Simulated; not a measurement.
The input, for the program:

```yaml
crystal:
  periodic: [false, false, false]
  atoms:
    - {symbol: Ge, position_ang: [0.000000, 0.000000, 0.000000]}
    - {symbol: P, position_ang: [0.000000, 0.000000, 2.303500]}
basis:
  gaussian: {orbitals: cc-pVDZ}
total_charge: 1
magnetization: {spin_polarized: true, initial_magnetization: 0}
correlation: {method: mp2, electrons: valence}
```

```sh
$ dft run in.yaml --threads 1 --pin off --events-out ev --progress --plain --max-ram 2393MiB
```

(1) Roughly how long does this take on 1 thread of Intel Xeon, shared host, and how much host memory?

```
521 factors; integrals over basis functions are off by at most 9.1e-4 eV
mean field evaluation 1: about -65728.9650 eV, gradient 1.8e1 eV
mean field evaluation 2: about -65729.0337 eV, gradient 1.8e1 eV
mean field evaluation 4: about -65732.4956 eV, gradient 1.5e0 eV
mean field evaluation 8: about -65732.5435 eV, gradient 1.1e-1 eV
mean field evaluation 16: about -65732.5439 eV, gradient 6.5e-4 eV
mean field evaluation 32: about -65734.1998 eV, gradient 3.0e0 eV
mean field evaluation 64: about -65733.9828 eV, gradient 5.7e0 eV
mean field evaluation 96: about -65733.6487 eV, gradient 2.1e-4 eV
mean field evaluation 128: about -65733.8167 eV, gradient 9.2e0 eV
mean field evaluation 160: about -65735.3100 eV, gradient 1.7e0 eV
mean field evaluation 192: about -65735.9470 eV, gradient 1.6e-6 eV
mean field evaluation 224: about -65734.8862 eV, gradient 7.6e-1 eV
mean field evaluation 256: about -65735.9170 eV, gradient 4.5e-1 eV
mean field evaluation 288: about -65735.6326 eV, gradient 2.9e0 eV
mean field evaluation 320: about -65731.4625 eV, gradient 6.6e0 eV
mean field evaluation 352: about -65733.5497 eV, gradient 4.4e0 eV
mean field evaluation 384: about -65735.9444 eV, gradient 4.5e-1 eV
mean field -65735.94702383 eV, -2415.7514957004 hartree, gradient 1.2e-6 eV, S^2 1.017619; 20 other end points of the search recorded, 0 dependent functions left out
14 core orbitals not correlated: weight in the atoms' cores, before any rotation towards them, 1.000 or more for the frozen orbitals, at most 0.000 for the correlated occupied ones
reference -65735.94702383 eV, -2415.7514957004 hartree; 9, 9 occupied and 22, 22 virtual orbitals, 521 factors
second order -3.77805428 eV of doubles, -0.00000000 eV of singles
Total energy: -65739.72507811 eV, -2415.8903366343 hartree
```

## Answers

(1) 8 s wall and 0.17 GiB.
